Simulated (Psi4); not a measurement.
# MgHCl (SMILES [MgH][Cl]): a chain of runs

We compute a geometry optimisation (wB97X-D/cc-pVDZ), then vibrational wavenumbers, then a single-point energy (FNO-CCSD(T)/cc-pVTZ) of MgHCl. 

The calculation is run with Psi4 1.11.

## 1. The molecule

MgHCl: 3 atoms, total charge 0, spin state singlet. As SMILES, `[MgH][Cl]`. All atoms were displaced at random from a relaxed shape. The run starts from this shape.

Bond lengths: Mg1–Cl2 2.071 Å, Mg1–H3 1.668 Å. Angles: Cl2–Mg1–H3 178.6°.

## 2. A structure relaxation at wB97X-D/cc-pVDZ (density fitting) (run 1)

Contents of clhmg.dat:

```
memory 1600 mb

molecule molecule1 {
  0 1
  Mg    -0.144741    -0.045052    -0.086892
  Cl     1.665500    -0.380140     0.861820
  H     -1.618497     0.194731    -0.830785
  units angstrom
}

set globals {
  basis cc-pVDZ
  geom_maxiter 60
}

E, wfn = optimize("wb97x-d", return_wfn=True)
```

The run is started by

```
$ psi4 -i clhmg.dat -o clhmg.out -n 1
```

clhmg.out:

```text
[...]
  Running in cs symmetry.
[...]
  Nuclear repulsion =   58.336594794518376
[...]
  Multiplicity = 1
[...]
  Nalpha       = 15
  Nbeta        = 15
[...]
    Number of basis functions: 41
[...]
   @DF-RKS iter   1:  -660.87761991813886   -4.43769e-01   8.39118e-03 ADIIS/DIIS
[...]
   @DF-RKS iter   6:  -660.93095845581479   -2.38742e-12   4.95491e-09 DIIS
[...]
  @DF-RKS Final Energy:  -660.93095845581479
   => Energetics <=
    Nuclear Repulsion Energy =             54.9674023770116023
    One-Electron Energy =               -1025.7438816934293300
    Two-Electron Energy =                 342.6845622496156238
    DFT Exchange-Correlation Energy =     -32.8388384458600555
    Empirical Dispersion Energy =          -0.0002029431526281
    VV10 Nonlocal Energy =                  0.0000000000000000
    Total Energy =                       -660.9309584558147890
[...]
 Multipole Moments:
 ------------------------------------------------------------------------------------
     Multipole            Electronic (a.u.)      Nuclear  (a.u.)        Total (a.u.)
 ------------------------------------------------------------------------------------
 L = 1.  Multiply by 2.5417464519 to convert [e a0] to [Debye]
 Dipole X            :         -1.2239740            1.5058937            0.2819197
 Dipole Y            :         -2.7264542            3.3257742            0.5993200
 Dipole Z            :          0.0000000            0.0000000            0.0000000
 Magnitude           :                                                    0.6623166
[...]
  -Total Gradient:
     Atom            X                  Y                   Z
    ------   -----------------  -----------------  -----------------
       1        0.000028781567    -0.000171378371     0.000000000000
       2       -0.000075280954    -0.000063072594     0.000000000000
       3       -0.000100314103    -0.000093254051     0.000000000000
[...]
    Final optimized geometry and variables:
    Molecular point group: cs
    Full point group: Cs
    Geometry (in Angstrom), charge = 0, multiplicity = 1:
    MG           0.521970087625     1.145680745102     0.000000000000
    CL          -0.393025807115    -0.863270702418     0.000000000000
    H            1.214682304791     2.687356920312     0.000000000000
    Psi4 run time: 0:00:10.12
[...]
```

Standard output:

```text
Optimizer: Optimization complete!
```

Wall time 11 s (1 thread of AMD EPYC 9R45 (Zen 5), shared host); peak memory 0.4 GiB.

The path in brief:

| step | energy from the first frame kept (eV) | largest force (eV/Å) |
| --- | --- | --- |
| 0 | 0.0000 | 2.1664 |
| 1 | -0.1181 | 0.7645 |
| 2 | -0.1388 | 0.2007 |
| 3 | -0.1401 | 0.0522 |
| 4 | -0.1402 | 0.0170 |
| 5 | -0.1402 | 0.0089 |

After the run. Bond lengths: Mg1–Cl2 2.208 Å, Mg1–H3 1.690 Å. Angles: Cl2–Mg1–H3 179.7°.

## 3. Vibrational wavenumbers at wB97X-D/cc-pVDZ (density fitting) (run 2)

Contents of calc.dat:

```
memory 1.6 GB

molecule mol {
  0 1
  Mg     0.000000     0.000000    -0.172454
  Cl     0.000000     0.000000     2.035052
  H      0.000000     0.000000    -1.862598
}

set {
  basis                      cc-pVDZ
  t                          298.15
  rotational_symmetry_number 1
}

freq('wb97x-d')
```

The run is started by

```
$ psi4 calc.dat calc.out -n 1
```

calc.out:

```text
[...]
  Running in c2v symmetry.
[...]
  Nuclear repulsion =   54.967525561296398
[...]
  Multiplicity = 1
[...]
  Nalpha       = 15
  Nbeta        = 15
[...]
    Number of basis functions: 41
[...]
   @DF-RKS iter   1:  -660.88145276086868   -4.95728e-01   1.08438e-02 ADIIS/DIIS
[...]
  Running in cs symmetry.
[...]
   @DF-RKS iter  10:  -660.93095884759589   -4.54747e-13   2.07506e-09 DIIS
[...]
  @DF-RKS Final Energy:  -660.93095884759589
   => Energetics <=
    Nuclear Repulsion Energy =             54.9675205501180244
    One-Electron Energy =               -1025.7441177575167330
    Two-Electron Energy =                 342.6846811935245114
    DFT Exchange-Correlation Energy =     -32.8388398925006229
    Empirical Dispersion Energy =          -0.0002029412211534
    VV10 Nonlocal Energy =                  0.0000000000000000
    Total Energy =                       -660.9309588475958890
[...]
 Multipole Moments:
 ------------------------------------------------------------------------------------
     Multipole            Electronic (a.u.)      Nuclear  (a.u.)        Total (a.u.)
 ------------------------------------------------------------------------------------
 L = 1.  Multiply by 2.5417464519 to convert [e a0] to [Debye]
 Dipole X            :          0.0000000            0.0000000            0.0000000
 Dipole Y            :         -0.0048875            0.0025045           -0.0023830
 Dipole Z            :          2.9885760           -3.6508197           -0.6622437
 Magnitude           :                                                    0.6622480
[...]
  -Total Gradient:
     Atom            X                  Y                   Z
    ------   -----------------  -----------------  -----------------
       1        0.000000000000    -0.000028706551     0.000144073794
       2        0.000000000000     0.000012503356     0.000087543950
       3        0.000000000000     0.000015532117     0.000127398102
[...]
  ==> Harmonic Vibrational Analysis <==
[...]
  Freq [cm^-1]                 313.0932            313.0932            480.8883
[...]
  IR activ [km/mol]            293.6281            293.6281            53.4621
[...]
  Freq [cm^-1]                1645.2177
[...]
  IR activ [km/mol]            152.6547
[...]
  Total E_0, Enthalpy at 0 [K]                                                         -660.92468870 [Eh]
[...]
  Total H, Enthalpy at  298.15 [K]                                                     -660.92033468 [Eh]
[...]
  Total G, Gibbs energy at  298.15 [K]                                                 -660.94752947 [Eh]
[...]
```

The script printed:

```text
Warning: used thermodynamics relations inappropriate for low-frequency modes: ['313.0932' '313.0932' '480.8883']
```

Wall time 20 s (1 thread of AMD EPYC 9R45 (Zen 5), shared host); peak memory 0.41 GiB.

## 4. A single-point energy at FNO-CCSD(T)/cc-pVTZ (run 3)

Contents of run.py:

```python
import psi4

psi4.set_memory('1600 MB')
psi4.set_num_threads(1)
psi4.set_output_file('psi4.out', False)

mol = psi4.geometry("""
0 1
Mg    -0.41232123    -0.07598589    -0.22267777
Cl     3.24721467    -0.72582302     1.67143819
H     -3.22066023     0.40916350    -1.66455770
units au
""")

options = {'basis': 'cc-pVTZ', 'reference': 'rhf', 'scf_type': 'pk', 'freeze_core': True}
psi4.set_options(options)

e = psi4.energy('fno-ccsd(t)')
print('E =', round(e, 9))
```

The run is started by

```
$ python run.py
```

psi4.out:

```text
[...]
  Running in cs symmetry.
[...]
  Nuclear repulsion =   54.967405650238234
[...]
  Multiplicity = 1
[...]
  Nalpha       = 15
  Nbeta        = 15
[...]
    Number of basis functions: 82
[...]
   @RHF iter   1:  -659.75475265902583   -6.38038e-01   3.67296e-03 DIIS/ADIIS
[...]
   @RHF iter   9:  -659.78376529237460   -3.69482e-11   7.31772e-09 DIIS
[...]
    Orbital Energies [Eh]
    ---------------------
    Doubly Occupied:
       1Ap  -104.786723     2Ap   -49.061963     3Ap   -10.512951
       4Ap    -7.979185     1App   -7.978669     5Ap    -7.978669
       6Ap    -3.803576     2App   -2.323818     7Ap    -2.323818
       8Ap    -2.321348     9Ap    -1.033495    10Ap    -0.481567
      11Ap    -0.436430     3App   -0.436430    12Ap    -0.411665
[...]
  @RHF Final Energy:  -659.78376529237460
   => Energetics <=
    Nuclear Repulsion Energy =             54.9674056502382342
    One-Electron Energy =               -1025.7617247177468016
    Two-Electron Energy =                 311.0105537751339284
    Total Energy =                       -659.7837652923747100
[...]
 Multipole Moments:
 ------------------------------------------------------------------------------------
     Multipole            Electronic (a.u.)      Nuclear  (a.u.)        Total (a.u.)
 ------------------------------------------------------------------------------------
 L = 1.  Multiply by 2.5417464519 to convert [e a0] to [Debye]
 Dipole X            :         -1.2242329            1.5057609            0.2815281
 Dipole Y            :         -2.7285668            3.3258339            0.5972671
 Dipole Z            :          0.0000000            0.0000000            0.0000000
 Magnitude           :                                                    0.6602924
[...]
      * MP2 total energy:                   -660.015509638180
[...]
      * MP2 total energy:                   -660.015509638180
[...]
      * MP3 total energy:                   -660.038971518786
[...]
      * CCSD total energy:                  -660.039909526899
[...]
      * CCSD(T) total energy                -660.048608437553
[...]
```

On the terminal:

```text
E = -660.048608438
```

It took 10 s on 1 thread of AMD EPYC 9R45 (Zen 5), shared host; peak memory 0.64 GiB.

## 5. Summary of results

```
                                                                         quantity             value
                                  run 1, wB97X-D/cc-pVDZ: total energy at the end     -660.93096 Eh
                                            run 1, wB97X-D/cc-pVDZ: dipole moment            1.68 D
                                              run 1, wB97X-D/cc-pVDZ: HOMO energy         -10.15 eV
                                              run 1, wB97X-D/cc-pVDZ: LUMO energy           0.69 eV
                                            run 1, wB97X-D/cc-pVDZ: HOMO–LUMO gap          10.83 eV
                                        run 1, wB97X-D/cc-pVDZ: dispersion energy      -0.53 kJ/mol
                               run 2, wB97X-D/cc-pVDZ: lowest harmonic wavenumber          313 cm⁻¹
                              run 2, wB97X-D/cc-pVDZ: highest harmonic wavenumber         1645 cm⁻¹
                                        run 2, wB97X-D/cc-pVDZ: zero-point energy       16.5 kJ/mol
run 2, wB97X-D/cc-pVDZ: ideal-gas entropy at 298.15 K (symmetry number 1 as used)  57.2 cal/(mol K)
                                         run 3, FNO-CCSD(T)/cc-pVTZ: total energy     -660.04861 Eh
                  run 3, FNO-CCSD(T)/cc-pVTZ: HOMO energy (Hartree–Fock orbitals)         -11.20 eV
                  run 3, FNO-CCSD(T)/cc-pVTZ: LUMO energy (Hartree–Fock orbitals)           1.15 eV
                run 3, FNO-CCSD(T)/cc-pVTZ: HOMO–LUMO gap (Hartree–Fock orbitals)          12.35 eV
         run 3, FNO-CCSD(T)/cc-pVTZ: correlation energy (10 core orbitals frozen)        -264.8 mEh
                                       run 3, FNO-CCSD(T)/cc-pVTZ: (T) correction         -8.70 mEh
                                        run 3, FNO-CCSD(T)/cc-pVTZ: T1 diagnostic             0.008
```

**Reading.** The optimisation (run 1, wB97X-D/cc-pVDZ) took 6 steps and changed the energy by -0.140 eV. All 4 modes (run 2, wB97X-D/cc-pVDZ) are real, so the shape is a minimum at this level. The triples (run 3, FNO-CCSD(T)/cc-pVTZ) make up 3.3 % of the correlation energy.
